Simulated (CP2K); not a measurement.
**UPBE/DZVP-MOLOPT-SR-GTH (core potential) run of SiNH4 (SMILES [NH][SiH3])**

What is the vertical doublet–quartet gap of SiNH4 at UPBE/DZVP-MOLOPT-SR-GTH (core potential)? 

The results are computed with CP2K 2026.2.

1 further run of the same task is left out (set aside as unsound or not needed).

## Step 1: The structure to begin with

SiNH4: 6 atoms, total charge 0, spin state doublet. As SMILES, `[NH][SiH3]`. The shape is that of a PBE0-D4/def2-TZVP optimisation.

Bond lengths: N1–Si2 1.753 Å, N1–H3 1.023 Å, Si2–H4 1.491 Å, Si2–H5 1.491 Å, Si2–H6 1.481 Å. Angles: N1–Si2–H4 110.8°, N1–Si2–H5 109.1°, N1–Si2–H6 109.3°, Si2–N1–H3 111.9°, H4–Si2–H5 108.6°, H4–Si2–H6 109.5°, H5–Si2–H6 109.5°.

## Step 2: A single-point energy at UPBE/DZVP-MOLOPT-SR-GTH (core potential)

Contents of job.inp:

```
&GLOBAL
    PROJECT job
    RUN_TYPE ENERGY
    PRINT_LEVEL MEDIUM
&END GLOBAL
&FORCE_EVAL
    METHOD QUICKSTEP
    &DFT
        BASIS_SET_FILE_NAME BASIS_MOLOPT
        POTENTIAL_FILE_NAME GTH_POTENTIALS
        MULTIPLICITY 2
        UNRESTRICTED_KOHN_SHAM T
        &QS
            METHOD GPW
            EPS_DEFAULT 1.0E-10
        &END QS
        &MGRID
            CUTOFF 400
            REL_CUTOFF 50
            NGRIDS 4
        &END MGRID
        &POISSON
            PERIODIC NONE
            POISSON_SOLVER MULTIPOLE
        &END POISSON
        &SCF
            SCF_GUESS ATOMIC
            EPS_SCF 1.0E-05
            MAX_SCF 40
            &OT
                MINIMIZER DIIS
                PRECONDITIONER FULL_ALL
            &END OT
            &OUTER_SCF
                EPS_SCF 1.0E-05
                MAX_SCF 2
            &END OUTER_SCF
        &END SCF
        &XC
            &XC_FUNCTIONAL PBE
            &END XC_FUNCTIONAL
        &END XC
        &PRINT
            &MOMENTS
                PERIODIC F
                REFERENCE COM
                MAX_MOMENT 1
            &END MOMENTS
            &MO_CUBES
                NLUMO 2
                NHOMO -1
                WRITE_CUBE F
            &END MO_CUBES
            &HIRSHFELD OFF
            &END HIRSHFELD
        &END PRINT
    &END DFT
    &SUBSYS
        &CELL
            ABC 9.2 10.1 9
            PERIODIC NONE
        &END CELL
        &COORD
            N      0.592100    -0.835200     0.909500
            Si    -0.203700     0.347600    -0.110000
            H      0.922800    -1.640700     0.372700
            H     -1.310600    -0.282300    -0.885500
            H      0.789500     0.911800    -1.068900
            H     -0.748100     1.434800     0.736200
        &END COORD
        &TOPOLOGY
            &CENTER_COORDINATES
            &END CENTER_COORDINATES
        &END TOPOLOGY
        &KIND N
            BASIS_SET DZVP-MOLOPT-SR-GTH-q5
            POTENTIAL GTH-PBE-q5
        &END KIND
        &KIND Si
            BASIS_SET DZVP-MOLOPT-SR-GTH-q4
            POTENTIAL GTH-PBE-q4
        &END KIND
        &KIND H
            BASIS_SET DZVP-MOLOPT-SR-GTH-q1
            POTENTIAL GTH-PBE-q1
        &END KIND
    &END SUBSYS
&END FORCE_EVAL
```

Launch:

```bash
$ OMP_NUM_THREADS=1 cp2k.psmp -i job.inp -o job.out
```

What it wrote:

```text
CP2K| version string:                                       CP2K version 2026.2
[...]
 GLOBAL| Method name                                                        CP2K
[...]
 GLOBAL| Run type                                                         ENERGY
[...]
 DFT| Spin unrestricted (spin-polarized) Kohn-Sham calculation               UKS
 DFT| Multiplicity                                                             2
[...]
 DFT| Charge                                                                   0
[...]
 FUNCTIONAL| PBE:
 QS| Method:                                                                 GPW
[...]
 QS| Density cutoff [a.u.]:                                                200.0
[...]
 QS| Relative density cutoff [a.u.]:                                        25.0
[...]
                             - Atoms:                                          6
[...]
                             - Spherical basis functions:                     46
[...]
 Number of electrons:                                                          7
[...]
     1 OT DIIS     0.15E+00    2.4     0.11380772       -14.6861131095 -1.47E+01
[...]
    10 OT DIIS     0.15E+00    2.0     0.00000698       -16.1626829159 -7.77E-08
  *** SCF run converged in    10 steps ***
[...]
  Overlap energy of the core charge distribution:               0.00000009390799
  Self energy of the core charge distribution:                -40.75050710336399
  Core Hamiltonian energy:                                     11.39213255597877
  Hartree energy:                                              18.29366826253622
  Exchange-correlation energy:                                 -5.09797672496893
  Total energy:                                               -16.16268291590995
[...]
                     Mulliken Population Analysis
 #  Atom  Element  Kind  Atomic population (alpha,beta) Net charge  Spin moment
       1     N        1         3.092103     2.157334    -0.249438     0.934769
       2     Si       2         2.016883     2.021017    -0.037900    -0.004134
       3     H        3         0.440256     0.449365     0.110379    -0.009109
       4     H        3         0.488241     0.452887     0.058873     0.035354
       5     H        3         0.492018     0.446786     0.061195     0.045232
       6     H        3         0.470498     0.472611     0.056890    -0.002113
 # Total charge and spin        7.000000     6.000000    -0.000000     1.000000
[...]
  Dipole moment [Debye]
    X= -0.1208127E+00 Y= -0.2588765E+00 Z= -0.1498564E+01  Total=      1.5255516
[...]
 HOMO - LUMO gap [eV] :    1.841465
 ENERGY| Total FORCE_EVAL ( QS ) energy [hartree]            -16.162682915909947
[...]
```

Run time: 1.8 min. Hardware: 1 thread of Arm Neoverse V1, shared host; peak memory 0.94 GiB.

## Step 3: The quartet

Contents of job.inp:

```
&FORCE_EVAL
  METHOD QS
  &DFT
    BASIS_SET_FILE_NAME BASIS_MOLOPT
    POTENTIAL_FILE_NAME GTH_POTENTIALS
    MULTIPLICITY 4
    SPIN_POLARIZED T
    &QS
      METHOD GPW
      EPS_DEFAULT 1.0E-10
    &END QS
    &MGRID
      CUTOFF 400
      REL_CUTOFF 50
      NGRIDS 4
    &END MGRID
    &POISSON
      PERIODIC NONE
      POISSON_SOLVER MULTIPOLE
    &END POISSON
    &SCF
      SCF_GUESS ATOMIC
      EPS_SCF 1.0E-05
      MAX_SCF 40
      &OT
        MINIMIZER DIIS
        PRECONDITIONER FULL_ALL
      &END OT
      &OUTER_SCF
        EPS_SCF 1.0E-05
        MAX_SCF 2
      &END OUTER_SCF
    &END SCF
    &XC
      &XC_FUNCTIONAL PBE
      &END XC_FUNCTIONAL
    &END XC
    &PRINT
      &MOMENTS
        PERIODIC F
        REFERENCE COM
        MAX_MOMENT 1
      &END MOMENTS
      &MO_CUBES
        NLUMO 2
        NHOMO -1
        WRITE_CUBE F
      &END MO_CUBES
      &HIRSHFELD OFF
      &END HIRSHFELD
    &END PRINT
  &END DFT
  &SUBSYS
    &CELL
      ABC 9.2 10.1 9
      PERIODIC NONE
    &END CELL
    &COORD
      SCALED T
      N    0.58543478   0.42750000   0.60991111
      Si   0.49893478   0.54460891   0.49663333
      H    0.62138043   0.34774752   0.55026667
      H    0.37861957   0.48224257   0.41046667
      H    0.60689130   0.60047030   0.39008889
      H    0.43976087   0.65225248   0.59065556
    &END COORD
    &KIND N
      BASIS_SET DZVP-MOLOPT-SR-GTH-q5
      POTENTIAL GTH-PBE-q5
    &END KIND
    &KIND Si
      BASIS_SET DZVP-MOLOPT-SR-GTH-q4
      POTENTIAL GTH-PBE-q4
    &END KIND
    &KIND H
      BASIS_SET DZVP-MOLOPT-SR-GTH-q1
      POTENTIAL GTH-PBE-q1
    &END KIND
  &END SUBSYS
&END FORCE_EVAL
&GLOBAL
  PROJECT_NAME job
  RUN_TYPE ENERGY
  PRINT_LEVEL MEDIUM
&END GLOBAL
```

Launch:

```bash
$ OMP_NUM_THREADS=1 cp2k.psmp job.inp > job.out
```

What it wrote:

```text
CP2K| version string:                                       CP2K version 2026.2
[...]
 GLOBAL| Method name                                                        CP2K
[...]
 GLOBAL| Run type                                                         ENERGY
[...]
 DFT| Spin unrestricted (spin-polarized) Kohn-Sham calculation               UKS
 DFT| Multiplicity                                                             4
[...]
 DFT| Charge                                                                   0
[...]
 FUNCTIONAL| PBE:
 QS| Method:                                                                 GPW
[...]
 QS| Density cutoff [a.u.]:                                                200.0
[...]
 QS| Relative density cutoff [a.u.]:                                        25.0
[...]
                             - Atoms:                                          6
[...]
                             - Spherical basis functions:                     46
[...]
 Number of electrons:                                                          8
[...]
     1 OT DIIS     0.15E+00    1.9     0.10753556       -14.8133761894 -1.48E+01
[...]
    38 OT DIIS     0.15E+00    2.0     0.00000797       -15.9256462349 -3.78E-08
  *** SCF run converged in    38 steps ***
[...]
  Overlap energy of the core charge distribution:               0.00000009390797
  Self energy of the core charge distribution:                -40.75050710336399
  Core Hamiltonian energy:                                     11.45078991373888
  Hartree energy:                                              18.40421111198905
  Exchange-correlation energy:                                 -5.03014025118239
  Total energy:                                               -15.92564623491048
[...]
                     Mulliken Population Analysis
 #  Atom  Element  Kind  Atomic population (alpha,beta) Net charge  Spin moment
       1     N        1         3.211373     1.698371     0.090255     1.513002
       2     Si       2         2.737596     1.721101    -0.458696     1.016495
       3     H        3         0.449007     0.418306     0.132687     0.030701
       4     H        3         0.550165     0.368756     0.081079     0.181409
       5     H        3         0.543642     0.375424     0.080934     0.168218
       6     H        3         0.508217     0.418042     0.073740     0.090175
 # Total charge and spin        8.000000     5.000000     0.000000     3.000000
[...]
  Dipole moment [Debye]
    X=  0.1345935E+01 Y= -0.2309689E+01 Z=  0.8206767E+00  Total=      2.7963750
[...]
 HOMO - LUMO gap [eV] :    1.289266
 ENERGY| Total FORCE_EVAL ( QS ) energy [hartree]            -15.925646234910479
[...]
```

Wall time 80 s (1 thread of Arm Neoverse V1, shared host); peak memory 0.94 GiB.

## Step 4: What came out

Level: UPBE/DZVP-MOLOPT-SR-GTH (core potential).

| quantity | value |
| --- | --- |
| doublet: total energy | -16.16268 Eh |
| doublet: dipole moment | 1.53 D |
| doublet: HOMO energy (highest over α and β) | -6.48 eV |
| doublet: LUMO energy (lowest over α and β) | -4.64 eV |
| doublet: ⟨S²⟩ | 0.753 |
| quartet: total energy | -15.92565 Eh |
| quartet: dipole moment | 2.80 D |
| quartet: HOMO energy (highest over α and β) | -0.76 eV |
| quartet: ⟨S²⟩ | 3.757 |
| vertical energy of the quartet above the doublet | 6.450 eV |

What this shows: At this shape the quartet lies 6.45 eV (622 kJ/mol) above the doublet.
